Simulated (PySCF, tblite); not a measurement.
# C₄H₉N: protonation, NMR shifts, part 3 of 3

tblite 0.8.0 and PySCF 2.14.0. Atoms count from 0.

### Step 13. NMR shifts: GIAO PBE0/pcSseg-1

Job settings and geometry (Å):

```
{"job": {"kind": "nmr", "xc": "PBE0", "basis": "pcSseg-1", "pop": false}, "charge": 0, "multiplicity": 1}
C      1.746677     0.224274     0.325235
N      0.347748     0.024856     0.545283
C     -0.619243     0.967238    -0.004728
C     -1.586755    -0.207033    -0.224253
C     -0.338938    -1.094481    -0.087982
H      2.015605     0.307499    -0.753802
H      2.321217    -0.613077     0.752234
H      2.082725     1.145011     0.828161
H     -0.926330     1.785186     0.669911
H     -0.290896     1.414250    -0.969076
H     -2.287947    -0.335929     0.611719
H     -2.135551    -0.243095    -1.174483
H     -0.409645    -2.015369     0.516521
H      0.085667    -1.360412    -1.081236
```

With the program's defaults for keys left out, this is: GIAO PBE0/pcSseg-1 NMR shielding, non-relativistic, gas phase.

Log:

```text
coarse grid: 10992 points
cycle   1  E = -212.2111745041  dE =  5.115e-01  |g| = 2.989e-01  |ddm| = 3.112e+00
cycle   2  E = -212.2063787977  dE =  4.796e-03  |g| = 3.454e-01  |ddm| = 7.100e-01
cycle   3  E = -212.2362656805  dE = -2.989e-02  |g| = 5.325e-02  |ddm| = 3.960e-01
cycle   4  E = -212.2367150917  dE = -4.494e-04  |g| = 2.161e-02  |ddm| = 4.511e-02
cycle   5  E = -212.2368059585  dE = -9.087e-05  |g| = 4.660e-03  |ddm| = 1.728e-02
cycle   6  E = -212.2368101530  dE = -4.195e-06  |g| = 1.083e-03  |ddm| = 4.705e-03
final grid: 104176 points
cycle   7  E = -212.2665509462  dE = -2.367e-05  |g| = 7.898e-03  |ddm| = 2.497e-02
cycle   8  E = -212.2665441363  dE =  6.810e-06  |g| = 9.534e-03  |ddm| = 1.558e-02
cycle   9  E = -212.2665671463  dE = -2.301e-05  |g| = 6.653e-04  |ddm| = 8.612e-03
cycle  10  E = -212.2665672314  dE = -8.514e-08  |g| = 1.831e-04  |ddm| = 5.805e-04
cycle  11  E = -212.2665672376  dE = -6.163e-09  |g| = 4.417e-05  |ddm| = 1.533e-04
cycle  12  E = -212.2665672379  dE = -3.530e-10  |g| = 1.860e-05  |ddm| = 5.380e-05
converged SCF energy = -212.2665672379

GIAO shielding tensors (ppm)
atom      isotropic    diamagn.    paramagn.     s11        s22        s33       span
  0 C      140.071     245.160    -105.089    107.298    128.396    184.519     77.222
  1 N      226.490     322.830     -96.340    170.268    243.998    265.205     94.937
  2 C      127.808     247.721    -119.913    104.004    112.105    167.315     63.311
  3 C      166.445     251.847     -85.403    154.716    168.568    176.050     21.334
  4 C      127.855     247.715    -119.861    104.061    112.156    167.348     63.287
  5 H       29.631      29.491       0.140     26.209     27.933     34.752      8.543
  6 H       29.004      28.891       0.114     24.652     26.534     35.828     11.176
  7 H       29.001      28.888       0.113     24.639     26.535     35.829     11.190
  8 H       28.041      29.888      -1.847     24.964     25.054     34.106      9.142
  9 H       28.741      30.776      -2.035     26.034     27.774     32.416      6.382
 10 H       29.239      30.199      -0.961     25.967     26.995     34.754      8.788
 11 H       29.834      29.868      -0.034     25.395     27.965     36.140     10.746
 12 H       28.043      29.887      -1.844     24.963     25.055     34.111      9.148
 13 H       28.739      30.774      -2.036     26.028     27.773     32.415      6.388
```

Wall time 9.5 s (1 thread of Intel Xeon Platinum 8375C at 2.90GHz, shared host); peak memory 0.66 GiB.

Shifts follow as δ = σ(reference) − σ, with reference shieldings (ppm) from runs at the same level and on the same kind of geometry: 1H TMS 31.27, 13C TMS 184.4, 15N NH3 265.7. The references are single molecules in the gas phase, so shifts against H2O, NH3, PH3, H3PO4 or CFCl3 are not on the usual liquid scales and can be off by tens of ppm. Atoms listed in one row are averaged.

```
           atoms                              environment  σ (ppm)  δ (ppm)  δ scaled to CDCl3
          C2, C4                      sp3 CH2 bonded to N    127.8     56.6               54.4
              C0                methyl carbon bonded to N    140.1     44.3               42.5
              C3                        sp3 CH2 in a ring    166.4     18.0               16.9
H8, H9, H12, H13       hydrogen on an sp3 CH2 bonded to N    28.39     2.88               2.94
      H5, H6, H7  hydrogen on a methyl carbon bonded to N    29.21     2.05               2.16
        H10, H11         hydrogen on an sp3 CH2 in a ring    29.54     1.73               1.86
              N1                           amine nitrogen    226.5     39.2                  –
```

The scaled column applies a straight-line fit of computed shieldings to shifts measured in CDCl3 (root-mean-square error 0.21 ppm for H, 2.0 ppm for C).

Ring of atoms N1, C2, C3, C4: NICS(0) -4.8, NICS(1) -1.5, NICS(1)zz 1.9 ppm (means of both faces).

### Step 14. NMR shifts (C4H10N+): GIAO PBE0/pcSseg-1

Job settings and geometry (Å):

```
{"job": {"kind": "nmr", "xc": "PBE0", "basis": "pcSseg-1", "pop": false}, "charge": 1, "multiplicity": 1}
C      1.787799     0.247124     0.313706
N      0.355387     0.044955     0.592949
C     -0.670262     0.987925    -0.005978
C     -1.588811    -0.202183    -0.301458
C     -0.381584    -1.112112    -0.052676
H      1.936094     0.293676    -0.772544
H      2.358814    -0.592604     0.731312
H      2.116465     1.187863     0.774689
H     -0.998346     1.765562     0.695787
H     -0.233647     1.453121    -0.900087
H     -2.386029    -0.328198     0.443476
H     -2.029953    -0.240433    -1.304484
H     -0.483561    -1.979505     0.612271
H      0.158871    -1.403104    -0.963604
H      0.219662     0.003617     1.608982
```

Level: GIAO PBE0/pcSseg-1 NMR shielding, non-relativistic, gas phase.

Log:

```text
coarse grid: 11608 points
cycle   1  E = -212.5822413615  dE =  7.293e-01  |g| = 3.568e-01  |ddm| = 3.133e+00
cycle   2  E = -212.5666482830  dE =  1.559e-02  |g| = 4.833e-01  |ddm| = 6.813e-01
cycle   3  E = -212.6133722058  dE = -4.672e-02  |g| = 3.865e-02  |ddm| = 2.917e-01
cycle   4  E = -212.6136053980  dE = -2.332e-04  |g| = 1.891e-02  |ddm| = 4.059e-02
cycle   5  E = -212.6136831369  dE = -7.774e-05  |g| = 4.183e-03  |ddm| = 1.485e-02
cycle   6  E = -212.6136871525  dE = -4.016e-06  |g| = 5.626e-04  |ddm| = 3.514e-03
final grid: 109544 points
cycle   7  E = -212.6423006426  dE = -3.295e-05  |g| = 7.480e-03  |ddm| = 2.491e-02
cycle   8  E = -212.6422983182  dE =  2.324e-06  |g| = 8.168e-03  |ddm| = 1.124e-02
cycle   9  E = -212.6423149878  dE = -1.667e-05  |g| = 4.795e-04  |ddm| = 6.018e-03
cycle  10  E = -212.6423150305  dE = -4.268e-08  |g| = 1.720e-04  |ddm| = 4.211e-04
cycle  11  E = -212.6423150365  dE = -6.006e-09  |g| = 3.981e-05  |ddm| = 1.163e-04
cycle  12  E = -212.6423150367  dE = -2.564e-10  |g| = 1.704e-05  |ddm| = 3.435e-05
converged SCF energy = -212.6423150367

GIAO shielding tensors (ppm)
atom      isotropic    diamagn.    paramagn.     s11        s22        s33       span
  0 C      140.705     246.678    -105.973    115.691    121.862    184.563     68.873
  1 N      195.519     326.441    -130.922    177.750    202.257    206.550     28.801
  2 C      122.843     250.115    -127.272     86.766    107.174    174.590     87.824
  3 C      167.199     252.385     -85.186    151.612    167.862    182.124     30.512
  4 C      122.915     250.118    -127.203     86.848    107.286    174.613     87.765
  5 H       28.384      28.993      -0.609     24.722     27.076     33.355      8.633
  6 H       28.143      27.524       0.619     24.008     25.432     34.988     10.980
  7 H       28.142      27.500       0.642     24.003     25.430     34.992     10.989
  8 H       26.934      29.204      -2.270     23.641     24.695     32.465      8.824
  9 H       27.103      30.409      -3.306     23.933     26.467     30.909      6.977
 10 H       28.241      29.243      -1.002     25.082     25.908     33.733      8.651
 11 H       28.612      28.449       0.162     24.105     26.321     35.409     11.304
 12 H       26.936      29.239      -2.303     23.644     24.696     32.469      8.826
 13 H       27.105      30.439      -3.335     23.935     26.469     30.909      6.974
 14 H       26.745      32.917      -6.172     20.740     24.994     34.503     13.763
```

Run time: 10 s. Hardware: 1 thread of Intel Xeon Platinum 8375C at 2.90GHz, shared host; peak memory 0.7 GiB.

Shifts follow as δ = σ(reference) − σ, with reference shieldings (ppm) from runs at the same level and on the same kind of geometry: 1H TMS 31.27, 13C TMS 184.4, 15N NH3 265.7. The references are single molecules in the gas phase, so shifts against H2O, NH3, PH3, H3PO4 or CFCl3 are not on the usual liquid scales and can be off by tens of ppm. Atoms listed in one row are averaged.

```
     atoms                           environment  σ (ppm)  δ (ppm)
    C2, C4            carbon bonded to C, N, 2 H    122.9     61.5
        C0               carbon bonded to N, 3 H    140.7     43.7
        C3             carbon bonded to 2 C, 2 H    167.2     17.2
       H14  hydrogen on a nitrogen bonded to 3 C    26.75     4.52
   H8, H12   hydrogen on a carbon bonded to C, N    26.93     4.33
   H9, H13   hydrogen on a carbon bonded to C, N    27.10     4.16
H5, H6, H7      hydrogen on a carbon bonded to N    28.22     3.04
       H10    hydrogen on a carbon bonded to 2 C    28.24     3.03
       H11    hydrogen on a carbon bonded to 2 C    28.61     2.66
        N1             nitrogen bonded to 3 C, H    195.5     70.2
```

Ring of atoms N1, C2, C3, C4: NICS(0) -2.6, NICS(1) -0.6, NICS(1)zz 3.0 ppm (means of both faces).

### Step 15. Spectra of the species

Job settings and geometry (Å):

```
{"job": {"kind": "pa", "geom": {"xc": "PBE0", "basis": "def2-SVP", "d3": "d3bj", "grid": 1}, "hess": 1, "level": {"xc": "wB97X", "basis": "def2-TZVP", "d3": "d3bj"}, "spectra": true}, "charge": 0, "multiplicity": 1}
C      1.746677     0.224274     0.325235
N      0.347748     0.024856     0.545283
C     -0.619243     0.967238    -0.004728
C     -1.586755    -0.207033    -0.224253
C     -0.338938    -1.094481    -0.087982
H      2.015605     0.307499    -0.753802
H      2.321217    -0.613077     0.752234
H      2.082725     1.145011     0.828161
H     -0.926330     1.785186     0.669911
H     -0.290896     1.414250    -0.969076
H     -2.287947    -0.335929     0.611719
H     -2.135551    -0.243095    -1.174483
H     -0.409645    -2.015369     0.516521
H      0.085667    -1.360412    -1.081236
```

Log:

```text
nmr CN1CCC1 +0: GIAO PBE0/pcSseg-1 NMR shielding, non-relativistic, gas phase
nmr C[NH+]1CCC1 +1: GIAO PBE0/pcSseg-1 NMR shielding, non-relativistic, gas phase
```

Wall time 20 s (1 thread of Intel Xeon Platinum 8375C at 2.90GHz, shared host); peak memory 0.7 GiB.

This step only lists the spectra that were run on the species above.

### Step 16. Single point (C₄H₉N): M06-2X/def2-SVP

Geometry: PBE0-D3(BJ)/def2-SVP.

The job, as its differences from that of step 15:

```diff
@@ -1,2 +1,2 @@
-{"job": {"kind": "pa", "geom": {"xc": "PBE0", "basis": "def2-SVP", "d3": "d3bj", "grid": 1}, "hess": 1, "level": {"xc": "wB97X", "basis": "def2-TZVP", "d3": "d3bj"}, "spectra": true}, "charge": 0, "multiplicity": 1}
+{"job": {"kind": "sp", "xc": "M06-2X", "basis": "def2-SVP", "grid": 0}, "charge": 0, "multiplicity": 1}
 C      1.746677     0.224274     0.325235
```

Log:

```text
final grid: 10992 points
cycle   1  E = -212.3111684852  dE =  7.262e-01  |g| = 2.600e-01  |ddm| = 3.586e+00
cycle   2  E = -212.3247031858  dE = -1.353e-02  |g| = 1.686e-01  |ddm| = 5.557e-01
cycle   3  E = -212.3312172675  dE = -6.514e-03  |g| = 5.685e-02  |ddm| = 2.688e-01
cycle   4  E = -212.3319435312  dE = -7.263e-04  |g| = 1.217e-02  |ddm| = 5.674e-02
cycle   5  E = -212.3319791727  dE = -3.564e-05  |g| = 3.152e-03  |ddm| = 1.577e-02
cycle   6  E = -212.3319818924  dE = -2.720e-06  |g| = 6.986e-04  |ddm| = 3.887e-03
cycle   7  E = -212.3319820850  dE = -1.926e-07  |g| = 2.418e-04  |ddm| = 1.614e-03
cycle   8  E = -212.3319821067  dE = -2.172e-08  |g| = 7.966e-05  |ddm| = 4.784e-04
cycle   9  E = -212.3319821088  dE = -2.088e-09  |g| = 2.418e-05  |ddm| = 1.366e-04
converged SCF energy = -212.3319821088
```

It took 1.3 s on 1 thread of Intel Xeon Platinum 8375C at 2.90GHz, shared host.

It converged, yet the result is unsound: grid level 0 is too coarse.

### Step 17. Single point (C4H10N+): M06-2X/def2-SVP

Geometry: PBE0-D3(BJ)/def2-SVP.

Job settings and geometry (Å):

```
{"job": {"kind": "sp", "xc": "M06-2X", "basis": "def2-SVP", "grid": 0}, "charge": 1, "multiplicity": 1}
C      1.787799     0.247124     0.313706
N      0.355387     0.044955     0.592949
C     -0.670262     0.987925    -0.005978
C     -1.588811    -0.202183    -0.301458
C     -0.381584    -1.112112    -0.052676
H      1.936094     0.293676    -0.772544
H      2.358814    -0.592604     0.731312
H      2.116465     1.187863     0.774689
H     -0.998346     1.765562     0.695787
H     -0.233647     1.453121    -0.900087
H     -2.386029    -0.328198     0.443476
H     -2.029953    -0.240433    -1.304484
H     -0.483561    -1.979505     0.612271
H      0.158871    -1.403104    -0.963604
H      0.219662     0.003617     1.608982
```

Log:

```text
final grid: 11608 points
cycle   1  E = -212.6652671044  dE =  9.771e-01  |g| = 3.914e-01  |ddm| = 3.592e+00
cycle   2  E = -212.6794175041  dE = -1.415e-02  |g| = 3.735e-01  |ddm| = 8.386e-01
cycle   3  E = -212.7094811080  dE = -3.006e-02  |g| = 4.127e-02  |ddm| = 3.119e-01
cycle   4  E = -212.7098433795  dE = -3.623e-04  |g| = 1.601e-02  |ddm| = 4.919e-02
cycle   5  E = -212.7099062987  dE = -6.292e-05  |g| = 3.019e-03  |ddm| = 1.710e-02
cycle   6  E = -212.7099086608  dE = -2.362e-06  |g| = 6.931e-04  |ddm| = 3.409e-03
cycle   7  E = -212.7099087972  dE = -1.364e-07  |g| = 1.983e-04  |ddm| = 1.061e-03
cycle   8  E = -212.7099088092  dE = -1.200e-08  |g| = 6.716e-05  |ddm| = 2.764e-04
cycle   9  E = -212.7099088105  dE = -1.326e-09  |g| = 1.677e-05  |ddm| = 8.886e-05
converged SCF energy = -212.7099088105
```

Run time: 1.5 s. Hardware: 1 thread of Intel Xeon Platinum 8375C at 2.90GHz, shared host.

The run ended normally, but its values are not to be used for the molecule: grid level 0 is too coarse.

### Step 18. Protonation: M06-2X/def2-SVP

This step combines the energies above: geometries from PBE0-D3(BJ)/def2-SVP, zero-point and thermal terms from PBE0-D3(BJ)/def2-SVP.

Job settings and geometry (Å):

```
{"job": {"kind": "pa", "geom": {"xc": "PBE0", "basis": "def2-SVP", "d3": "d3bj", "grid": 1}, "hess": 1, "level": {"xc": "M06-2X", "basis": "def2-SVP", "grid": 0}}, "charge": 0, "multiplicity": 1}
C      1.746677     0.224274     0.325235
N      0.347748     0.024856     0.545283
C     -0.619243     0.967238    -0.004728
C     -1.586755    -0.207033    -0.224253
C     -0.338938    -1.094481    -0.087982
H      2.015605     0.307499    -0.753802
H      2.321217    -0.613077     0.752234
H      2.082725     1.145011     0.828161
H     -0.926330     1.785186     0.669911
H     -0.290896     1.414250    -0.969076
H     -2.287947    -0.335929     0.611719
H     -2.135551    -0.243095    -1.174483
H     -0.409645    -2.015369     0.516521
H      0.085667    -1.360412    -1.081236
```

Output (the driver's rows laid out field by field):

```text
protonation site by site, M06-2X/def2-SVP // PBE0-D3(BJ)/def2-SVP

row 1
  formula                 C4H10N
  charge                  1
  multiplicity            1
  smiles                  C[NH+]1CCC1
  kept                    yes
  pieces                  1
  point_group             Cs
  atom                    1
  element                 N
  electronic              992.25
  enthalpy                957.25
  free_energy             925.56
  share_gas               1.0
```

Run time: 2.9 s. Hardware: 1 thread of Intel Xeon Platinum 8375C at 2.90GHz, shared host.

**Diagnosis.** The input is at fault (the grid is far too coarse), so its values are no properties of the molecule.

### Step 19. Summary of results

What follows sums up all 3 parts.

| quantity | value |
| --- | --- |
| strongest single infrared mode (GFN2-xTB) | 2880 cm⁻¹, 127 km/mol |
| zero-point energy (GFN2-xTB) | 78.2 kcal/mol |
| point group | Cs |
| rotational constants (main isotopes) | 10.63, 4.52, 3.55 GHz |
| surface potential, least and greatest | -1.43 V and 0.60 V |
| proton affinity (−ΔH), N1 (wB97X-D3(BJ)/def2-TZVP) | 968.9 kJ/mol |
| 13C shifts against TMS (PBE0/pcSseg-1, means over atoms taken as alike) | 56.6, 44.3, 18.0 ppm |
| 1H shifts against TMS (PBE0/pcSseg-1, means over atoms taken as alike) | 2.88, 2.05, 1.73 ppm |
| 15N shifts against NH3 (PBE0/pcSseg-1) | 39.2 ppm |
| runs | 0 failed, 3 ended on unsound input |

What this shows: No mode is imaginary among the 36: a minimum at this level. The strongest single mode, at 2880 cm⁻¹, moves mainly H9 and H13. Unscaled tight-binding wavenumbers are off by several per cent, some by more. Its intensities can rank the bands wrongly. The optimisation took 3 steps and gained 0.050 eV; among the close pairs (by a distance rule), C2–H9 changed most, from 1.098 to 1.112 Å (PBE0/def2-SVP). The proton affinity (−ΔH) at N1 is 968.9 kJ/mol at wB97X-D3(BJ)/def2-TZVP; zero-point and thermal terms move it by -35.0 kJ/mol from the electronic value. C2, C4 (mean) (sp3 CH2 bonded to N) lies farthest downfield among carbon, at 56.6 ppm; pulled downfield by the heteroatom. H8, H9, H12, H13 (mean) (hydrogen on an sp3 CH2 bonded to N) lies farthest downfield among hydrogen, at 2.88 ppm; its carbon carries N, hence the downfield position. At PBE0/pcSseg-1: The largest span, 95 ppm, is at N1, where the paramagnetic term is -96 ppm.
